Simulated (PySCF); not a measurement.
# SiH3Cl (SiClH3): CCSDTQ/STO-3G

What is the energy change on altering one bond length of SiH3Cl (SiClH3) at CCSDTQ/STO-3G? Input form: a Python script.

The results are computed with PySCF 2.14.0.

10 further runs of the same task are left out: 1 that didn't finish, 9 set aside as unsound or not needed.

## 1. The structure to begin with

SiH3Cl has 5 atoms, charge 0, and is taken as a singlet. As SMILES, `[H][Si]([H])([H])Cl`. The shape is that of a GFN2-xTB optimisation.

Bond lengths: Si1–Cl2 2.010 Å, Si1–H3 1.458 Å, Si1–H4 1.458 Å, Si1–H5 1.458 Å. Angles: Cl2–Si1–H3 108.3°, Cl2–Si1–H4 108.2°, Cl2–Si1–H5 108.0°, H3–Si1–H4 110.8°, H3–Si1–H5 110.8°, H4–Si1–H5 110.7°.

## 2. The energy at CCSDTQ/STO-3G

Input file input.xyz:

```xyz
5

Si     0.000290     0.001940    -0.129410
Cl     0.010690    -0.020840     1.880630
H      1.382330     0.011210    -0.594910
H     -0.700750     1.203700    -0.566480
H     -0.692550    -1.196020    -0.589840
```

Input file run.py:

```python
from pyscf import gto, scf, cc

mol = gto.M(
    atom='input.xyz',
    max_memory=1860,
    basis='sto-3g',
    verbose=3,
)

hf = scf.RHF(mol)
hf.conv_tol = 1e-10
hf.kernel()
if not hf.converged:
    hf = hf.newton().run(hf.mo_coeff, hf.mo_occ)

mycc = cc.CCSDTQ(hf, frozen=10)
mycc.kernel()
etot = mycc.e_tot
print(f'total energy: {etot:.8f} hartree')
```

Started as:

```bash
$ OMP_NUM_THREADS=1 python run.py
```

The log of the run:

```text
converged SCF energy = -741.97294126895
_make_eris_incore_RCCSDTQ
RCCSDTQ converged
E(RCCSDTQ) = -742.0369775308222   E_corr = -0.0640362618725116
E_corr(same-spin) = -0.0016518210232835
E_corr(oppo-spin) = -0.0623844408492281
total energy: -742.03697753 hartree
```

Wall time 4.8 s (1 thread of Arm Neoverse V1, shared host); peak memory 0.11 GiB.

## 3. The distorted shape

Input file input.py:

```python
from pyscf import gto, scf, cc

mol = gto.Mole()
mol.atom = '''
Si     2.385129    -4.084110     1.242140
Cl     2.404782    -4.127158     5.040565
H      4.996806    -4.066592     0.362472
H     -1.324226     2.274663    -1.070492
H      1.075851    -6.347926     0.372053
'''
mol.verbose = 3
mol.max_memory = 1860
mol.charge = 0
mol.spin = 0
mol.unit = 'bohr'
mol.basis = 'sto-3g'
mol.build()

hf = scf.RHF(mol)
hf.conv_tol = 1e-10
hf.kernel()
if not hf.converged:
    hf = hf.newton().run(hf.mo_coeff, hf.mo_occ)

mycc = cc.CCSDTQ(hf, frozen=10)
mycc.kernel()
e_tot = mycc.e_tot
print('Final energy', e_tot)
```

Started as:

```bash
$ OMP_NUM_THREADS=1 python input.py
```

The log of the run:

```text
converged SCF energy = -741.58065619412
_make_eris_incore_RCCSDTQ
RCCSDTQ converged
E(RCCSDTQ) = -741.8574566308608   E_corr = -0.2768004367408846
E_corr(same-spin) = -0.0018037304828059
E_corr(oppo-spin) = -0.274996706258079
Final energy -741.8574566308608
```

Run time: 8.1 s. Hardware: 1 thread of Arm Neoverse V1, shared host; peak memory 0.11 GiB.

## 4. Outcome

Level: CCSDTQ/STO-3G, 10 core orbitals frozen.

| quantity | value |
| --- | --- |
| first shape: total energy | -742.03698 Eh |
| first shape: dipole moment (Hartree–Fock density) | 2.76 D |
| first shape: HOMO energy (Hartree–Fock orbitals) | -10.22 eV |
| first shape: LUMO energy (Hartree–Fock orbitals) | 10.21 eV |
| first shape: HOMO–LUMO gap (Hartree–Fock orbitals) | 20.43 eV |
| first shape: correlation energy (10 core orbitals frozen) | -64.0 mEh |
| first shape: T1 diagnostic | 0.004 |
| distorted shape: total energy | -741.85746 Eh |
| distorted shape: dipole moment (Hartree–Fock density) | 2.46 D |
| distorted shape: HOMO energy (Hartree–Fock orbitals) | -3.71 eV |
| distorted shape: LUMO energy (Hartree–Fock orbitals) | 0.41 eV |
| distorted shape: HOMO–LUMO gap (Hartree–Fock orbitals) | 4.12 eV |
| distorted shape: correlation energy (10 core orbitals frozen) | -276.8 mEh |
| distorted shape: T1 diagnostic | 0.026 |
| energy change with the Si1–H4 bond stretched from 1.458 to 4.083 Å | 4.885 eV |

**Reading.** With the Si1–H4 bond stretched from 1.458 to 4.083 Å the energy rises by 4.89 eV (471 kJ/mol). The first shape isn't relaxed at this level, so the change isn't measured from a minimum. The minimal basis adds a large error of its own. Mulliken charges (distorted shape) of the mean-field density run from -0.36 on Cl2 to +0.70 on Si1.
